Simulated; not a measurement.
Two isomers of C5H10: A = `C[C@H]1C[C@@H]1C`, B = `C=C(C)CC`.

Computed with an electronic-structure code on PBE0-D4/def2-TZVP structures; ΔE is electronic, products minus reactants. CCSD(T)/CBS is the MP2 limit (def2-TZVPP, def2-QZVPP) plus CCSD(T) − MP2 in def2-TZVPP, frozen cores. DFT in def2-TZVPP. B3LYP here is the variant with VWN-RPA as its local correlation; programs differ in this. Each species was taken in one conformer, which may not be the lowest.

A:

Z-matrix (Å, degrees):
```
C
C 1 1.501
H 1 1.094 2 110.7
H 1 1.094 2 111.4 3 -119.8
H 1 1.094 2 111.5 3 119.7
C 2 1.501 1 120.2 3 -35.9
C 2 1.497 1 120.7 3 35.1
H 2 1.087 1 114.8 3 179.8
H 6 1.084 2 118.4 1 -142.5
H 6 1.084 2 117.6 1 1.8
C 7 1.501 2 120.7 1 141.2
H 7 1.087 2 114.9 1 -3.4
H 11 1.094 7 111.5 2 -84.6
H 11 1.094 7 111.5 2 154.8
H 11 1.094 7 110.7 2 35.2
```

B:

```xyz
15

C    -1.5358    0.8251    0.8308
C    -0.6476   -0.0066    0.2952
C    -1.0435   -1.0449   -0.7072
C     0.8053    0.0481    0.6711
C     1.7256    0.4156   -0.4883
H    -1.2413    1.5729    1.5594
H    -2.5857    0.7853    0.5609
H    -2.1212   -1.0497   -0.8731
H    -0.5535   -0.8762   -1.6708
H    -0.7408   -2.0430   -0.3723
H     0.9366    0.7673    1.4838
H     1.1060   -0.9308    1.0659
H     1.4503    1.3853   -0.9102
H     2.7637    0.4750   -0.1540
H     1.6820   -0.3235   -1.2911
```

Q: Which isomer does CCSD(T)/CBS put lower? Give the gap. (Best estimate.)

A: the program gave: B, by 29.7 kJ/mol.

Q: Give E(B) − E(A) in kJ/mol with MP2/def2-TZVPP, CCSD/def2-TZVPP, r2SCAN-D4, B2PLYP, B3LYP, ωB97M-V, PBE0-D4. (An estimate is asked.)

A: Computed: MP2/def2-TZVPP -18.7, CCSD/def2-TZVPP -26.9, r2SCAN-D4 -21.1, B2PLYP -30.7, B3LYP -33.8, ωB97M-V -22.2, PBE0-D4 -13.8. None reverses the order clearly.

Largest T1 diagnostic: 0.010.

From PBE to PBE0 (25 % exact exchange), in def2-TZVPP and without D4, E(B) − E(A) moves by +6.3 kJ/mol. In def2-TZVPP, CCSD(T) changes the Hartree–Fock value by +7.7 kJ/mol (the triples alone add −1.6 kJ/mol) and MP2 changes it by +17.5 kJ/mol.

Wall-clock times of runs on species here (15 atoms): PBE0-D4/def2-TZVPP single point (2 runs), 3.3 to 5.5 s each; r2SCAN-D4/def2-TZVPP single point (2 runs), 6 to 9 s each; wB97M-V/def2-TZVPP single point (2 runs), 14 to 21 s each; PBE0-D4/def2-TZVP relaxation (2 runs), 32 to 42 s each; PBE0-D4/def2-TZVP vibrational analysis, 3.6 min; CCSD(T)/def2-TZVPP single point (2 runs), 15 to 20 min each. They ran on 4 threads of Arm Neoverse N1 or Arm Neoverse V1. The hosts were shared with other jobs. The program was a development build.
